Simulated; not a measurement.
# C2H3Si (SMILES C#C[SiH2]): UHF/aug-cc-pVDZ

What is the vertical electron affinity of C2H3Si at UHF/aug-cc-pVDZ? 

The results are computed with an electronic-structure code.

39 further runs of the same task are left out: 39 set aside as unsound or not needed. Runs told in other sessions of the task aren't counted.

### 1 Starting point

The species is C2H3Si (6 atoms), meant as a doublet with charge 0. SMILES: `C#C[SiH2]`. The shape is that of a PBE0-D4/def2-TZVP optimisation.

Bond lengths: C1–C2 1.210 Å, C2–Si3 1.803 Å, C1–H4 1.066 Å, Si3–H5 1.484 Å, Si3–H6 1.484 Å. Angles: C1–C2–Si3 174.9°, C2–C1–H4 179.3°, C2–Si3–H5 111.4°, C2–Si3–H6 111.4°, H5–Si3–H6 112.5°.

### 2 A single-point energy at UHF/aug-cc-pVDZ

File in.yaml:

```yaml
crystal:
  periodic: [false, false, false]
  atoms:
    - {symbol: C, position_ang: [1.019700, -1.302300, 0.535000]}
    - {symbol: C, position_ang: [0.376000, -0.354500, 0.145700]}
    - {symbol: Si, position_ang: [-0.444500, 1.136900, -0.449500]}
    - {symbol: H, position_ang: [1.575400, -2.144400, 0.879400]}
    - {symbol: H, position_ang: [-1.137600, 0.894600, -1.738800]}
    - {symbol: H, position_ang: [-1.346900, 1.705600, 0.581800]}
basis:
  gaussian:
    orbitals: aug-cc-pVDZ
magnetization:
  spin_polarized: true
  initial_magnetization: 1
hamiltonian:
  xc: hf
accuracy: high
output: {orbitals: {seedname: orbitals}}
```

Launch:

```sh
$ dft run in.yaml --threads 1 --pin off --max-ram 2610MiB --events-out events.jsonl --progress --plain --runs-dir runs
```

Log:

```text
Warning: RAYON_NUM_THREADS=1 ignored (pool sized by the plan → 1); use --threads N
Functional definition: HF
  name "HF"
  exchange = exact_x
  correlation = 0
1869 factors; integrals over basis functions are off by at most 3.6e-9 eV
mean field evaluation 1: about -9964.9396 eV, gradient 2.0e1 eV
mean field evaluation 2: about -9964.9812 eV, gradient 2.0e1 eV
mean field evaluation 4: about -9968.0197 eV, gradient 2.4e0 eV
mean field evaluation 8: about -9968.1344 eV, gradient 2.7e-1 eV
mean field evaluation 16: about -9968.1498 eV, gradient 1.4e-5 eV
mean field evaluation 32: about -9968.0046 eV, gradient 1.4e0 eV
mean field evaluation 64: about -9954.7782 eV, gradient 2.7e1 eV
mean field -9968.14978822 eV, -366.3227480625 hartree, gradient 1.5e-8 eV, S^2 0.844689; 1 other end points of the search recorded, 0 dependent functions left out
reference -9968.14978822 eV, -366.3227480625 hartree; 15, 14 occupied and 85, 86 virtual orbitals, 1869 factors
Total energy: -9968.14978822 eV, -366.3227480625 hartree
```

It took 2.5 s on 1 thread of AMD EPYC 9R45 (Zen 5), shared host; peak memory 0.31 GiB.

### 3 The singlet anion, same level

in.yaml: that of step 2 with these lines changed.

```diff
@@ -10,9 +10,5 @@
 basis:
-  gaussian:
-    orbitals: aug-cc-pVDZ
-magnetization:
-  spin_polarized: true
-  initial_magnetization: 1
-hamiltonian:
-  xc: hf
+  gaussian: {orbitals: aug-cc-pVDZ}
+total_charge: -1
+hamiltonian: {xc: hf}
 accuracy: high
```

Launch:

```sh
$ dft run in.yaml --threads 1 --pin off --max-ram 2610MiB --events-out events.jsonl --progress --plain --runs-dir runs
```

Log:

```text
Warning: RAYON_NUM_THREADS=1 ignored (pool sized by the plan → 1); use --threads N
[... 4 set-up lines as earlier in the session ...]
1869 factors; integrals over basis functions are off by at most 3.6e-9 eV
mean field evaluation 1: about -9966.6767 eV, gradient 1.7e1 eV
mean field evaluation 2: about -9966.6801 eV, gradient 1.7e1 eV
mean field evaluation 4: about -9968.0277 eV, gradient 1.2e0 eV
mean field evaluation 8: about -9968.0385 eV, gradient 3.1e-3 eV
mean field -9968.03850001 eV, -366.3186582962 hartree, gradient 2.8e-8 eV, S^2 0.000000; 0 other end points of the search recorded, 0 dependent functions left out
reference -9968.03850001 eV, -366.3186582962 hartree; 15, 15 occupied and 85, 85 virtual orbitals, 1869 factors
Total energy: -9968.03850001 eV, -366.3186582962 hartree
```

It took 1.2 s on 1 thread of AMD EPYC 9R45 (Zen 5), shared host; peak memory 0.25 GiB.

### 4 Results

At UHF/aug-cc-pVDZ:

| quantity | value |
| --- | --- |
| doublet C2H3Si: total energy | -366.32275 Eh |
| doublet C2H3Si: HOMO energy (highest over α and β) | -8.92 eV |
| doublet C2H3Si: LUMO energy (lowest over α and β) | 0.71 eV |
| doublet C2H3Si: ⟨S²⟩ | 0.845 |
| singlet anion: total energy | -366.31866 Eh |
| singlet anion: HOMO energy | -1.00 eV |
| singlet anion: LUMO energy | 3.33 eV |
| singlet anion: HOMO–LUMO gap (to an unbound level, set by the basis) | 4.33 eV |
| vertical electron affinity (to the singlet anion) | -0.111 eV |

**Reading.** The anion lies 0.11 eV (2.6 kcal/mol) above the neutral: the electron isn't bound at this level, and such a value depends on the basis. Hartree–Fock misses the correlation that binds many anions.
